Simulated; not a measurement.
Reactions of `C1OCS1`.

Calculated with an electronic-structure code (gas phase, PBE0-D4/def2-TZVP geometries, no zero-point term in ΔE). CCSD(T)/CBS is the MP2 limit (def2-TZVPP, def2-QZVPP) plus CCSD(T) − MP2 in def2-TZVPP, frozen cores. This one scheme is used for every species, atoms too. Functionals use def2-TZVPP. No spin–orbit coupling; open shells (•) take unrestricted orbitals. Spin–orbit coupling would lower the free atoms: a little for C, O, S. Each species was taken in one conformer, which may not be the lowest.

```csv
reaction,CCSD(T)/CBS(def2) (kJ/mol)
`C1OCS1` → `CC(O)=S`,-140
`C1OCS1` → `CSC=O`,-124
`C1OCS1` → `SC1CO1`,6
`C1OCS1` → 2 C• + 4 H• + O• + S•,?
`C1OCS1` → `O=S1CC1`,?
`C1OCS1` → `C=C(O)S`,?
`C1OCS1` → `O=CCS`,-90
`C1OCS1` → `OCC=S`,-59
`C1OCS1` → `COC=S`,-50
```

Fill in the missing values. (Estimate.)

Computed: `C1OCS1` → 2 C• + 4 H• + O• + S•: +2973.5 kJ/mol; `C1OCS1` → `O=S1CC1`: +7.3 kJ/mol; `C1OCS1` → `C=C(O)S`: -68.2 kJ/mol.

Largest T1 diagnostic: 0.017, for `CC(O)=S`.

Wall-clock times of runs on species here: PBE0-D4/def2-TZVP vibrational analysis (9 runs), 35 s to 1.7 min each. They ran on 2 threads of various AMD EPYC, Arm Neoverse and Intel Xeon processors. Shared hosts; development build.
